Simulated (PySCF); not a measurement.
# Core-level binding energies of thioacetone

Compound: thioacetone, C3H6S.
Z-matrix (Å and degrees, GFN2-xTB geometry), rows numbered from 1:
```
C 
C   1  1.4893
C   2  1.4892  1  116.64
S   2  1.6237  1  121.65  3   179.96
H   1  1.0906  2  110.12  3    58.95
H   1  1.0907  2  110.10  3   -59.23
H   1  1.0866  2  110.87  3   179.89
H   3  1.0867  2  110.93  1   179.97
H   3  1.0907  2  110.12  1   -59.08
H   3  1.0907  2  110.07  1    59.09
```

Computed, not measured: delta-SCF UKS SCAN, pcX-2 on the ionised atom, pcseg-1 elsewhere, spin-free X2C in PySCF 2.14.0. Binding energies are ΔSCF values: E(core-ionised, relaxed orbitals) − E(ground state) at a fixed geometry, referred to the vacuum level.

Q: Give the core binding energies atom by atom.

A: 
| atom(s) | environment | level | binding energy (eV) | count |
| --- | --- | --- | --- | --- |
| C1/C3 | methyl carbon | C 1s | 291.11 | 2 |
| S4 | thiocarbonyl sulfur | S 1s | 2476.20 | 1 |

Q: Which photon energy gives electrons from C 1s of C1/C3 a kinetic energy of 50 eV, and what is their de Broglie wavelength?

A: hν = 291.11 + 50 = 341.11 eV, recoil neglected; λ = 12.264 Å/√(E/eV) = 1.73 Å.

Q: Which effective nuclear charge Zeff reproduces each element's mean 1s value in the hydrogen-like formula E = 13.606 eV × Zeff²?

A: C (Z = 6): mean 291.1 eV, Zeff = 4.63, Z − Zeff = 1.37; S (Z = 16): mean 2476.2 eV, Zeff = 13.49, Z − Zeff = 2.51. Means run over the listed sites, weighted by atom count.

Atoms equivalent by their bonding share one computed value, that of the first of them. The list is incomplete; no value stands for C 1s of C2 (hole states with ⟨S²⟩ of 1 or more are left out). Isolated species at its GFN2-xTB geometry, gas phase.

Cost: the PySCF run behind this (10 atoms in its input) needed 19 s of wall time on one thread (processor not recorded).
